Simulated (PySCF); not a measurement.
**CCSDT/STO-6G run of BH3O (SMILES BO)**

Aim: the energy change on altering one bond length of BH3O at CCSDT/STO-6G, from 2 runs. The job is set up through a Python script.

Program for the calculation: PySCF 2.14.0.

8 further runs of the same task are left out: 8 set aside as unsound or not needed.

## (1) The structure to begin with

BH3O has 5 atoms, charge 0, and is taken as a singlet. SMILES: `BO`. The shape is that of a PBE0-D4/def2-TZVP optimisation.

Bond lengths: B1–O2 1.348 Å, B1–H3 1.196 Å, B1–H4 1.202 Å, O2–H5 0.961 Å. Angles: B1–O2–H5 113.5°, O2–B1–H3 116.8°, O2–B1–H4 120.7°, H3–B1–H4 122.5°.

## (2) The energy at CCSDT/STO-6G

Input file input.xyz:

```xyz
5

B     -0.226600    -0.352800     0.074700
O      0.413500     0.801800     0.345900
H     -0.820300    -0.865500     0.977800
H     -0.190600    -0.828900    -1.028100
H      0.874000     1.171800    -0.411700
```

Input file run.py:

```python
# BO
from pyscf import gto, cc

molecule = gto.Mole()
molecule.atom = 'input.xyz'
molecule.verbose = 4
molecule.basis = 'sto-6g'
molecule.charge = 0
molecule.max_memory = 1860
molecule.build()

calc0 = molecule.RHF()
calc0.conv_tol = 1e-10
calc0.kernel()
if not calc0.converged:
    calc0 = calc0.newton().run(calc0.mo_coeff, calc0.mo_occ)

mycc = cc.CCSDT(calc0, frozen=2)
mycc.kernel()
etot = mycc.e_tot
print(f'total energy: {etot:.8f} hartree')
```

On the command line:

```bash
$ OMP_NUM_THREADS=1 python run.py
```

The program printed:

```text
PySCF version 2.14.0

[INPUT] num. atoms = 5
[INPUT] num. electrons = 16
[INPUT] charge = 0
[INPUT] spin (= nelec alpha-beta = 2S) = 0
[INPUT] symmetry False subgroup None
[INPUT] Mole.unit = angstrom
[INPUT] Symbol           X                Y                Z      unit          X                Y                Z       unit  Magmom
[INPUT]  1 B     -0.226600000000  -0.352800000000   0.074700000000 AA   -0.428211939826  -0.666695376747   0.141162541505 Bohr   0.0
[INPUT]  2 O      0.413500000000   0.801800000000   0.345900000000 AA    0.781401752508   1.515182406676   0.653656266487 Bohr   0.0
[INPUT]  3 H     -0.820300000000  -0.865500000000   0.977800000000 AA   -1.550142339981  -1.635557960811   1.847774204600 Bohr   0.0
[INPUT]  4 H     -0.190600000000  -0.828900000000  -1.028100000000 AA   -0.360181799342  -1.566393984652  -1.942827428665 Bohr   0.0
[INPUT]  5 H      0.874000000000   1.171800000000  -0.411700000000 AA    1.651620632870   2.214381072765  -0.778000245483 Bohr   0.0

nuclear repulsion = 30.4046879689809
number of shells = 9
number of NR pGTOs = 78
number of NR cGTOs = 13
basis = sto-6g
ecp = {}

[... 37 lines left out ...]
converged SCF energy = -100.952547028452
[... 16 lines left out ...]
WARN: A large `blksize` is being used, which may cause large memory consumption
[... 3 lines left out ...]
WARN: A large `blksize_oovv` is being used, which may cause large memory consumption
[... 3 lines left out ...]
WARN: A large `blksize_oooo` is being used, which may cause large memory consumption
[... 13 lines left out ...]
Init t2, MP2 energy = -101.036464079913  E_corr(MP2) -0.083917051462
[... 14 lines left out ...]
RCCSDT converged
[... 3 lines left out ...]
total energy: -101.06398912 hartree
```

It took 1.1 s on 1 thread of Arm Neoverse V1, shared host; peak memory 0.12 GiB.

## (3) The distorted shape, same level

Input file mol.xyz:

```xyz
5
BH3O
B     -0.269800     0.218525     1.398071
O      0.370300     1.373125     1.669271
H     -0.863500    -0.294175     2.301171
H     -0.190600    -0.828900    -1.028100
H      0.830800     1.743125     0.911671
```

Input file job.py:

```python
from pyscf import gto, cc

mol = gto.M(
    atom='mol.xyz',
    basis='sto-6g',
    max_memory=1860,
    verbose=4,
)

calc0 = mol.RHF()
calc0.conv_tol = 1e-10
calc0.kernel()
if not calc0.converged:
    calc0 = calc0.newton().run(calc0.mo_coeff, calc0.mo_occ)

mycc = cc.CCSDT(calc0, frozen=2)
mycc.kernel()
etot = mycc.e_tot
print('Final energy', etot)
```

On the command line:

```bash
$ OMP_NUM_THREADS=1 python job.py
```

The program printed:

```text
PySCF version 2.14.0

[INPUT] num. atoms = 5
[INPUT] num. electrons = 16
[INPUT] charge = 0
[INPUT] spin (= nelec alpha-beta = 2S) = 0
[INPUT] symmetry False subgroup None
[INPUT] Mole.unit = angstrom
[INPUT] Symbol           X                Y                Z      unit          X                Y                Z       unit  Magmom
[INPUT]  1 B     -0.269800000000   0.218525000000   1.398071000000 AA   -0.509848108408   0.412952401371   2.641971292697 Bohr   0.0
[INPUT]  2 O      0.370300000000   1.373125000000   1.669271000000 AA    0.699765583926   2.594830184793   3.154465017679 Bohr   0.0
[INPUT]  3 H     -0.863500000000  -0.294175000000   2.301171000000 AA   -1.631778508562  -0.555910182694   4.348582955792 Bohr   0.0
[INPUT]  4 H     -0.190600000000  -0.828900000000  -1.028100000000 AA   -0.360181799342  -1.566393984652  -1.942827428665 Bohr   0.0
[INPUT]  5 H      0.830800000000   1.743125000000   0.911671000000 AA    1.569984464289   3.294028850882   1.722808505708 Bohr   0.0

nuclear repulsion = 28.3274224776676
number of shells = 9
number of NR pGTOs = 78
number of NR cGTOs = 13
basis = sto-6g
ecp = {}

[... 37 lines left out ...]
converged SCF energy = -100.635557147244
[... 16 lines left out ...]
WARN: A large `blksize` is being used, which may cause large memory consumption
[... 3 lines left out ...]
WARN: A large `blksize_oovv` is being used, which may cause large memory consumption
[... 3 lines left out ...]
WARN: A large `blksize_oooo` is being used, which may cause large memory consumption
[... 13 lines left out ...]
Init t2, MP2 energy = -100.791706329313  E_corr(MP2) -0.156149182070
[... 18 lines left out ...]
RCCSDT converged
[... 3 lines left out ...]
Final energy -100.87252127107602
```

It took 1.3 s on 1 thread of Arm Neoverse V1, shared host; peak memory 0.12 GiB.

## (4) Summary of results

Level: CCSDT/STO-6G, 2 core orbitals frozen.

| quantity | value |
| --- | --- |
| first shape: total energy | -101.06399 Eh |
| first shape: dipole moment (Hartree–Fock density) | 1.54 D |
| first shape: HOMO energy (Hartree–Fock orbitals) | -10.86 eV |
| first shape: LUMO energy (Hartree–Fock orbitals) | 8.16 eV |
| first shape: HOMO–LUMO gap (Hartree–Fock orbitals) | 19.02 eV |
| first shape: correlation energy (2 core orbitals frozen) | -111.4 mEh |
| first shape: T1 diagnostic | 0.021 |
| distorted shape: total energy | -100.87252 Eh |
| distorted shape: dipole moment (Hartree–Fock density) | 1.78 D |
| distorted shape: HOMO energy (Hartree–Fock orbitals) | -5.01 eV |
| distorted shape: LUMO energy (Hartree–Fock orbitals) | 3.93 eV |
| distorted shape: HOMO–LUMO gap (Hartree–Fock orbitals) | 8.94 eV |
| distorted shape: correlation energy (2 core orbitals frozen) | -237.0 mEh |
| distorted shape: T1 diagnostic | 0.038 |
| energy change with the B1–H4 bond stretched from 1.202 to 2.644 Å | 5.210 eV |

In words: With the B1–H4 bond stretched from 1.202 to 2.644 Å the energy rises by 5.21 eV (120 kcal/mol). The first shape isn't relaxed at this level, so the change isn't measured from a minimum. The minimal basis adds a large error of its own. The T1 diagnostic (first shape) of 0.021 is above the customary mark for such species, so a single reference may not serve. The T1 diagnostic (distorted shape) of 0.038 is above the customary mark for such species, so a single reference may not serve.
